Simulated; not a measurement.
Reaction (substitution at a C–N bond): `CNC(O)(O)F` + HCl → `OC(O)(F)Cl` + CH₃NH₂

Isolated molecules relaxed with PBE0-D4/def2-TZVP; ΔE leaves out vibrations. CCSD(T)/CBS adds triple-zeta CCSD(T) − MP2 to the extrapolated MP2 energy (def2 sets, frozen cores). This one scheme is used for every species. DFT in def2-TZVPP. B3LYP here is the variant with VWN-RPA as its local correlation; programs differ in this. One conformer a species, not always the lowest.

Q: Is it downhill or uphill in electronic energy at CCSD(T)/CBS, and by how much? (Best estimate.)

A: the program gave: Uphill: ΔE = +59.8 kJ/mol.

Q: What do these levels give: LDA (SPW92), B97M-V, B3LYP-D4, r2SCAN0-D4, r2SCAN, CAM-B3LYP, RPA@PBE/def2-TZVPP, MP2/def2-SVP, CCSD(T)/def2-TZVPP, MP2/def2-QZVPP, HF/CBS(def2), MP2/CBS(def2)? (Estimate.)

A: The calculation gave: LDA (SPW92) 60.6, B97M-V 55.5, B3LYP-D4 54.9, r2SCAN0-D4 59.2, r2SCAN 53.4, CAM-B3LYP 59.0, RPA@PBE/def2-TZVPP 62.8, MP2/def2-SVP 76.5, CCSD(T)/def2-TZVPP 63.7, MP2/def2-QZVPP 59.2, HF/CBS(def2) 62.9, MP2/CBS(def2) 57.8 kJ/mol.

Largest T1 diagnostic among the species: 0.011.

From BLYP to BHLYP (50 % exact exchange), in def2-TZVPP and without D4, ΔE moves by +16.6 kJ/mol. Leaving LDA and LC-ωPBE aside and taking each functional with its dispersion term where it has one, the values, not all of them listed here, spread over 14.1 kJ/mol, from revPBE-D4 to BHLYP-D4. LDA lies +15.2 kJ/mol from PBE without D4. The D4 term adds +4.1 kJ/mol with B3LYP and +2.5 kJ/mol with PBE0; it sums over pairs of atoms, weighted by their polarisabilities, and B3LYP, whose exchange is more repulsive, gets the larger term.

Wall times of runs on species here (2 to 12 atoms): CCSD(T)/def2-QZVPP single point, 0.95 s on 2 threads; BHLYP-D4/def2-TZVPP single point (4 runs), 0.25 to 3.6 s each on 2 to 4 threads; B97M-V/def2-TZVPP single point (4 runs), 0.7 to 9 s each on 2 to 4 threads; PBE0-D4/def2-TZVP vibrational analysis (4 runs), 1.5 s to 2.7 min each on 2 to 4 threads. They ran on Arm Neoverse V1 or Arm Neoverse V2 (where recorded). Some hosts were shared, and the program was a development build.
